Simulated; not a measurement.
# Nudged elastic band run: BFH4

Input file:

```yaml
crystal:
  periodic: [false, false, false]
  atoms:
    - { symbol: B, position_ang: [-0.00963, 0.45899, 0.024435] }
    - { symbol: F, position_ang: [-0.021107, 0.950352, 1.249431] }
    - { symbol: H, position_ang: [1.061575, 0.289656, -0.505598] }
    - { symbol: H, position_ang: [-1.071497, 0.222267, -0.49852] }
    - { symbol: H, position_ang: [0.077811, -2.37222, 0.647046] }
    - { symbol: H, position_ang: [0.074249, -2.074945, 1.347407] }
basis:
  gaussian: { orbitals: def2-SVP }
hamiltonian:
  xc: b3lyp
  dispersion: d4
neb:
  order_check: false
  images: 7
  f_tol: 0.05
  max_iterations: 60
  max_displacement: 0.5
  optimiser: lbfgs
  final_atoms:
    - { symbol: B, position_ang: [0.01405288, -0.35298443, -0.24932561] }
    - { symbol: F, position_ang: [0.01191469, -0.05066743, 1.69696379] }
    - { symbol: H, position_ang: [1.0375067, 0.22345775, -0.51552343] }
    - { symbol: H, position_ang: [-1.04455731, 0.15975403, -0.50810873] }
    - { symbol: H, position_ang: [0.0514346, -1.55777178, -0.1105576] }
    - { symbol: H, position_ang: [0.04104944, -0.94768814, 1.95075257] }
  initial_path:
    images:
      - { positions_ang: [[-0.00963, 0.45899, 0.024435], [-0.021107, 0.950352, 1.249431], [1.061575, 0.289656, -0.505598], [-1.071497, 0.222267, -0.49852], [0.077811, -2.37222, 0.647046], [0.074249, -2.074945, 1.347407]] }
      - { positions_ang: [[-0.00743373, 0.34582997, 0.02013864], [-0.01601792, 0.70721716, 1.35632468], [1.05358614, 0.22187566, -0.52612031], [-1.06146688, 0.17032527, -0.52079997], [0.07441969, -2.1326518, 0.59849466], [0.06831369, -1.83849625, 1.33616329]] }
      - { positions_ang: [[-0.00523745, 0.23266994, 0.01584228], [-0.01092883, 0.46408231, 1.46321836], [1.04559727, 0.15409531, -0.54664262], [-1.05143675, 0.11838355, -0.54307993], [0.07102839, -1.89308361, 0.54994333], [0.06237838, -1.60204751, 1.32491958]] }
      - { positions_ang: [[-0.00304118, 0.11950992, 0.01154593], [-0.00583975, 0.22094747, 1.57011204], [1.03760841, 0.08631497, -0.56716493], [-1.04140663, 0.06644182, -0.5653599], [0.06763708, -1.65351541, 0.50139199], [0.05644308, -1.36559876, 1.31367587]] }
      - { positions_ang: [[-0.00084491, 0.00634989, 0.00724957], [-0.00075067, -0.02218738, 1.67700572], [1.02961954, 0.01853463, -0.58768724], [-1.03137651, 0.01450009, -0.58763987], [0.06424578, -1.41394722, 0.45284066], [0.05050777, -1.12915001, 1.30243215]] }
      - { positions_ang: [[0.00287954, -0.08348369, -0.05689423], [0.00241567, -0.02930739, 1.68199524], [1.03159133, 0.06976541, -0.56964628], [-1.03467171, 0.05081357, -0.56775708], [0.06104298, -1.44990336, 0.31199109], [0.04814319, -1.08378455, 1.46451226]] }
      - { positions_ang: [[0.00660398, -0.17331727, -0.12103802], [0.00558201, -0.0364274, 1.68698476], [1.03356312, 0.12099619, -0.55160533], [-1.03796691, 0.08712706, -0.5478743], [0.05784019, -1.4858595, 0.17114153], [0.0457786, -1.03841908, 1.62659236]] }
      - { positions_ang: [[0.01032843, -0.26315085, -0.18518181], [0.00874835, -0.04354742, 1.69197427], [1.03553491, 0.17222697, -0.53356438], [-1.04126211, 0.12344054, -0.52799151], [0.05463739, -1.52181564, 0.03029196], [0.04341402, -0.99305361, 1.78867247]] }
      - { positions_ang: [[0.01405288, -0.35298443, -0.24932561], [0.01191469, -0.05066743, 1.69696379], [1.0375067, 0.22345775, -0.51552343], [-1.04455731, 0.15975403, -0.50810873], [0.0514346, -1.55777178, -0.1105576], [0.04104944, -0.94768814, 1.95075257]] }
```

Command:

```bash
$ dft run input.yaml --threads 1 --pin off --max-ram 2048MiB --backend cpu --events-out ev --progress --plain --runs-dir out
```

Output, in part (warnings, iteration lines, the closing report on the highest movable image, with atoms numbered from 0):

```
NEB end point (image 0): max|allowed force component| = 7.413e-3 eV/Å (the criterion of neb.relax_end_points is 1.000e-2)
NEB end point (image 8): max|allowed force component| = 2.189e-2 eV/Å (the criterion of neb.relax_end_points is 1.000e-2)
NEB iter   1: max|band force component| = 3.983e0 eV/Å  barrier→ = 2.7081 eV  barrier← = 1.3915 eV  Δτ_max = 0.0611 Å  (180 SCF iters)
NEB iter   2: max|band force component| = 2.626e0 eV/Å  barrier→ = 2.2941 eV  barrier← = 0.9775 eV  Δτ_max = 0.1071 Å  (159 SCF iters)
NEB iter   3: max|band force component| = 2.428e0 eV/Å  barrier→ = 1.8171 eV  barrier← = 0.5006 eV  Δτ_max = 0.0541 Å  (160 SCF iters)
NEB iter   4: max|band force component| = 1.403e0 eV/Å  barrier→ = 1.7576 eV  barrier← = 0.4410 eV  Δτ_max = 0.0696 Å  (151 SCF iters)
NEB iter   5: max|band force component| = 9.796e-1 eV/Å  barrier→ = 1.6981 eV  barrier← = 0.3815 eV  Δτ_max = 0.0474 Å  (149 SCF iters)
NEB iter   6: max|band force component| = 8.943e-1 eV/Å  barrier→ = 1.6890 eV  barrier← = 0.3725 eV  Δτ_max = 0.0427 Å  (146 SCF iters)
NEB iter   7: max|band force component| = 1.184e0 eV/Å  barrier→ = 1.7035 eV  barrier← = 0.3870 eV  Δτ_max = 0.0170 Å  (149 SCF iters)
NEB iter   8: max|band force component| = 5.328e-1 eV/Å  barrier→ = 1.6997 eV  barrier← = 0.3832 eV  Δτ_max = 0.0063 Å  (152 SCF iters)
NEB iter   9: max|band force component| = 4.068e-1 eV/Å  barrier→ = 1.6979 eV  barrier← = 0.3813 eV  CI = image 5  Δτ_max = 0.0058 Å  (139 SCF iters)
NEB iter  10: max|band force component| = 3.299e-1 eV/Å  barrier→ = 1.7002 eV  barrier← = 0.3836 eV  CI = image 5  Δτ_max = 0.0197 Å  (143 SCF iters)
NEB iter  11: max|band force component| = 5.940e-1 eV/Å  barrier→ = 1.7075 eV  barrier← = 0.3909 eV  CI = image 5  Δτ_max = 0.0085 Å  (153 SCF iters)
NEB iter  12: max|band force component| = 3.065e-1 eV/Å  barrier→ = 1.7083 eV  barrier← = 0.3918 eV  CI = image 5  Δτ_max = 0.0045 Å  (145 SCF iters)
NEB iter  13: max|band force component| = 2.981e-1 eV/Å  barrier→ = 1.7091 eV  barrier← = 0.3925 eV  CI = image 5  Δτ_max = 0.0847 Å  (130 SCF iters)
NEB iter  14: max|band force component| = 9.906e-1 eV/Å  barrier→ = 1.6960 eV  barrier← = 0.3795 eV  CI = image 5  Δτ_max = 0.0143 Å  (153 SCF iters)
NEB iter  15: max|band force component| = 5.540e-1 eV/Å  barrier→ = 1.7006 eV  barrier← = 0.3840 eV  CI = image 5  Δτ_max = 0.0048 Å  (149 SCF iters)
NEB iter  16: max|band force component| = 3.111e-1 eV/Å  barrier→ = 1.7034 eV  barrier← = 0.3869 eV  CI = image 5  Δτ_max = 0.0257 Å  (131 SCF iters)
NEB iter  17: max|band force component| = 2.340e-1 eV/Å  barrier→ = 1.7108 eV  barrier← = 0.3942 eV  CI = image 5  Δτ_max = 0.0095 Å  (151 SCF iters)
NEB iter  18: max|band force component| = 2.020e-1 eV/Å  barrier→ = 1.7102 eV  barrier← = 0.3936 eV  CI = image 5  Δτ_max = 0.0113 Å  (140 SCF iters)
NEB iter  19: max|band force component| = 4.121e-1 eV/Å  barrier→ = 1.7093 eV  barrier← = 0.3928 eV  CI = image 5  Δτ_max = 0.0063 Å  (148 SCF iters)
NEB iter  20: max|band force component| = 9.630e-2 eV/Å  barrier→ = 1.7096 eV  barrier← = 0.3930 eV  CI = image 5  Δτ_max = 0.0013 Å  (125 SCF iters)
NEB iter  21: max|band force component| = 7.348e-2 eV/Å  barrier→ = 1.7097 eV  barrier← = 0.3932 eV  CI = image 5  Δτ_max = 0.0089 Å  (116 SCF iters)
NEB iter  22: max|band force component| = 9.178e-2 eV/Å  barrier→ = 1.7103 eV  barrier← = 0.3937 eV  CI = image 5  Δτ_max = 0.0014 Å  (133 SCF iters)
NEB iter  23: max|band force component| = 4.872e-2 eV/Å  barrier→ = 1.7103 eV  barrier← = 0.3937 eV  CI = image 5  Δτ_max = 0.0000 Å  (261 SCF iters)
Total energy: -3454.37647059 eV, -126.9459938336 hartree
Atom 0 at     0.012799    -0.230980     0.015616 Å, force    -0.000337     0.007922     0.010202 eV/Å
Atom 1 at     0.009910     0.073465     1.625029 Å, force    -0.000002     0.000089    -0.002039 eV/Å
Atom 2 at     1.061435     0.104404    -0.461677 Å, force    -0.006396    -0.004771    -0.001148 eV/Å
Atom 3 at    -1.054107     0.051565    -0.455319 Å, force     0.006475    -0.004216    -0.001649 eV/Å
Atom 4 at     0.045795    -1.519792     0.298894 Å, force    -0.000065    -0.000044    -0.005752 eV/Å
Atom 5 at     0.035569    -1.004563     1.241657 Å, force     0.000325     0.001021     0.000387 eV/Å
Dipole moment:     0.006914    -0.270157     0.062791 e Å
```

The run converged. Another band between the same ends (7 images) ends at a top of the same energy, where a vibrational analysis finds 1 clearly imaginary mode. The orbitals stay closed-shell, which can raise the energy where a bond breaks towards radicals; this wasn't checked here.

Final band (atoms are numbered from 1 in the order of the input):

```json
{"image": "0", "path coordinate (Å)": "0.00", "energy (kJ/mol)": "0.0", "B1–F2 (Å)": "1.32", "H5–H6 (Å)": "0.76", "B1–H5 (Å)": "2.90"}
{"image": "1", "path coordinate (Å)": "0.41", "energy (kJ/mol)": "1.5", "B1–F2 (Å)": "1.32", "H5–H6 (Å)": "0.76", "B1–H5 (Å)": "2.56"}
{"image": "2", "path coordinate (Å)": "0.82", "energy (kJ/mol)": "8.0", "B1–F2 (Å)": "1.33", "H5–H6 (Å)": "0.76", "B1–H5 (Å)": "2.19"}
{"image": "3", "path coordinate (Å)": "1.23", "energy (kJ/mol)": "31.2", "B1–F2 (Å)": "1.35", "H5–H6 (Å)": "0.76", "B1–H5 (Å)": "1.83"}
{"image": "4", "path coordinate (Å)": "1.63", "energy (kJ/mol)": "96.8", "B1–F2 (Å)": "1.44", "H5–H6 (Å)": "0.82", "B1–H5 (Å)": "1.51"}
{"image": "5", "path coordinate (Å)": "2.03", "energy (kJ/mol)": "165.0", "B1–F2 (Å)": "1.64", "H5–H6 (Å)": "1.07", "B1–H5 (Å)": "1.32"}
{"image": "6", "path coordinate (Å)": "2.34", "energy (kJ/mol)": "143.3", "B1–F2 (Å)": "1.83", "H5–H6 (Å)": "1.39", "B1–H5 (Å)": "1.25"}
{"image": "7", "path coordinate (Å)": "2.64", "energy (kJ/mol)": "130.1", "B1–F2 (Å)": "1.94", "H5–H6 (Å)": "1.75", "B1–H5 (Å)": "1.22"}
{"image": "8", "path coordinate (Å)": "2.95", "energy (kJ/mol)": "127.0", "B1–F2 (Å)": "1.97", "H5–H6 (Å)": "2.15", "B1–H5 (Å)": "1.21"}
```

Run time: 2.2 min on 1 thread of Arm Neoverse V1, on a shared host, peak memory 0.092 GiB.
